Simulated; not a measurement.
**One shape, several levels: triplet CHFO**

We compute a comparison of 6 runs (U-r2SCAN/STO-3G, UB2PLYP/STO-3G, UBLYP/STO-3G, UCAM-B3LYP/STO-3G, USVWN5/STO-3G, RPA@PBE/STO-3G) of triplet CHFO. 

Program for the calculation: unnamed code.

### Step 1. The structure to begin with

The species is CHFO (4 atoms), typed as a triplet with charge 0. As SMILES of the parent species, `O=CF`. The shape is that of a GFN2-xTB optimisation. That shape belongs to the parent species and isn't relaxed for this state.

Bond lengths: O1–C2 1.171 Å, C2–F3 1.341 Å, C2–H4 1.098 Å. Angles: O1–C2–F3 122.3°, O1–C2–H4 129.0°, F3–C2–H4 108.7°.

### Step 2. A single-point energy at U-r2SCAN/STO-3G (run 1)

Contents of input.yaml:

```yaml
crystal:
  periodic: [false, false, false]
  atoms:
    - {symbol: O, position_ang: [-0.889680, 0.196020, 0.829980]}
    - {symbol: C, position_ang: [-0.049740, 0.073340, 0.022930]}
    - {symbol: F, position_ang: [0.584370, -1.090860, -0.181350]}
    - {symbol: H, position_ang: [0.355050, 0.821510, -0.671560]}
basis:
  gaussian:
    orbitals: STO-3G
hamiltonian:
  xc: {name: r2SCAN}
magnetization:
  spin_polarized: true
  initial_magnetization: 2
accuracy: high
```

The run is started by

```sh
$ dft run input.yaml --threads 1 --pin off --max-ram 2610MiB --events-out events.jsonl --progress --plain --runs-dir runs
```

Log:

```text
Warning: RAYON_NUM_THREADS=1 ignored (pool sized by the plan → 1); use --threads N
Functional definition: r2SCAN
  name "r2SCAN"
  parameter k0 = 0.174
  parameter k1 = 0.065
  parameter a1 = 4.9479
  exchange = r2scan_x(k0 = k0, k1 = k1, a1 = a1)
  correlation = r2scan_c
273 factors; integrals over basis functions are off by at most 3.4e-8 eV
mean field evaluation 1: about -5727.4442 eV, gradient 1.0e1 eV
mean field evaluation 2: about -5725.6303 eV, gradient 2.1e1 eV
mean field evaluation 4: about -5728.5099 eV, gradient 1.1e0 eV
mean field evaluation 8: about -5728.4687 eV, gradient 1.4e-2 eV
mean field evaluation 16: about -5728.4687 eV, gradient 1.3e-6 eV
mean field evaluation 32: about -5728.3834 eV, gradient 2.1e0 eV
mean field -5728.46872641 eV, -210.5173428001 hartree, gradient 3.8e-8 eV, S^2 2.002187; 4 other end points of the search recorded, 0 dependent functions left out
reference -5728.46872680 eV, -210.5173428143 hartree; 13, 11 occupied and 3, 5 virtual orbitals, 273 factors
Total energy: -5728.46872680 eV, -210.5173428143 hartree
```

Wall time 3.9 s (1 thread of Arm Neoverse V1, shared host); peak memory 0.19 GiB.

### Step 3. The energy at UB2PLYP/STO-3G (run 2)

Contents of run.yaml:

```yaml
crystal:
  periodic: [false, false, false]
  atoms:
    - {symbol: O, position_ang: [-0.889680, 0.196020, 0.829980]}
    - {symbol: C, position_ang: [-0.049740, 0.073340, 0.022930]}
    - {symbol: F, position_ang: [0.584370, -1.090860, -0.181350]}
    - {symbol: H, position_ang: [0.355050, 0.821510, -0.671560]}
basis:
  gaussian: {orbitals: STO-3G}
magnetization: {spin_polarized: true, initial_magnetization: 2}
hamiltonian: {xc: {name: B2PLYP}}
correlation: {frozen_orbitals: {C: 1, F: 1, H: 0, O: 1}}
accuracy: high
```

The run is started by

```sh
$ dft run run.yaml --threads 1 --pin off --max-ram 2610MiB --events-out events.jsonl --progress --plain --runs-dir runs
```

Log, shortened:

```text
Warning: RAYON_NUM_THREADS=1 ignored (pool sized by the plan → 1); use --threads N
Functional definition: B2PLYP
  name "B2PLYP"
[...]
273 factors; integrals over basis functions are off by at most 3.4e-8 eV
[...]
mean field -5722.25757338 eV, -210.2890871363 hartree, gradient 9.2e-8 eV, S^2 2.003253; 2 other end points of the search recorded, 0 dependent functions left out
3 core orbitals not correlated: weight in the atoms' cores, before any rotation towards them, 1.000 or more for the frozen orbitals, at most 0.000 for the correlated occupied ones
reference -5722.25758516 eV, -210.2890875691 hartree; 10, 8 occupied and 3, 5 virtual orbitals, 273 factors
second order -2.64703063 eV of doubles, -0.00000000 eV of singles
Total energy: -5722.97228343 eV, -210.3153522460 hartree
```

Wall time 1.9 s (1 thread of Arm Neoverse V1, shared host); peak memory 0.12 GiB.

Runs 3 to 5 aren't shown in full; the table further down has their settings and results.

### Step 4. The energy at RPA@PBE/STO-3G (run 6)

Contents of in.yaml:

```yaml
basis:
  gaussian: {orbitals: STO-3G}
crystal:
  periodic: [false, false, false]
  atoms:
    - symbol: O
      position_ang: [-0.889680, 0.196020, 0.829980]
    - symbol: C
      position_ang: [-0.049740, 0.073340, 0.022930]
    - symbol: F
      position_ang: [0.584370, -1.090860, -0.181350]
    - symbol: H
      position_ang: [0.355050, 0.821510, -0.671560]
magnetization: {spin_polarized: true, initial_magnetization: 2}
hamiltonian: {xc: {name: PBE}}
correlation: {method: rpa, frozen_orbitals: {C: 1, F: 1, H: 0, O: 1}}
accuracy: high
```

The run is started by

```sh
$ dft run in.yaml --threads 1 --pin off --max-ram 2610MiB --events-out events.jsonl --progress --plain --runs-dir runs
```

Log, shortened:

```text
Warning: RAYON_NUM_THREADS=1 ignored (pool sized by the plan → 1); use --threads N
Functional definition: PBE
  name "PBE"
[...]
273 factors; integrals over basis functions are off by at most 3.4e-8 eV
[...]
mean field -5724.09918511 eV, -210.3567651189 hartree, gradient 4.5e-8 eV, S^2 2.000895; 7 other end points of the search recorded, 0 dependent functions left out
3 core orbitals not correlated: weight in the atoms' cores, before any rotation towards them, 1.000 or more for the frozen orbitals, at most 0.000 for the correlated occupied ones
reference -5705.17261438 eV, -209.6612264737 hartree; 10, 8 occupied and 3, 5 virtual orbitals, 273 factors
Total energy: -5710.44093076 eV, -209.8548335296 hartree
```

Run time: 3.3 s. Hardware: 1 thread of Arm Neoverse V1, shared host; peak memory 0.11 GiB.

### Step 5. The series

| run | level | frozen core orbitals | energy (Eh) | ⟨S²⟩ | wall time |
| --- | --- | --- | --- | --- | --- |
| 1 | U-r2SCAN/STO-3G | – | -210.517343 | 2.002 | 3.9 s |
| 2 | UB2PLYP/STO-3G | 3 | -210.315352 | 2.003 | 1.9 s |
| 3 | UBLYP/STO-3G | – | -210.502198 | 2.001 | 1.9 s |
| 4 | UCAM-B3LYP/STO-3G | – | -210.489738 | 2.002 | 2.1 s |
| 5 | USVWN5/STO-3G | – | -209.020068 | 2.000 | 1.1 s |
| 6 | RPA@PBE/STO-3G | 3 | -209.854834 | 2.001 | 3.3 s |

### Step 6. Outcome

| quantity | value |
| --- | --- |
| run 6: total energy | -209.85483 Eh |
| run 6: RPA correlation energy (valence) | -193.6 mEh |
| run 6: ⟨S²⟩ | 2.001 |

**Reading.** Totals of different functionals can't be ranked against each other. All runs together took 14 s, the longest 3.9 s.
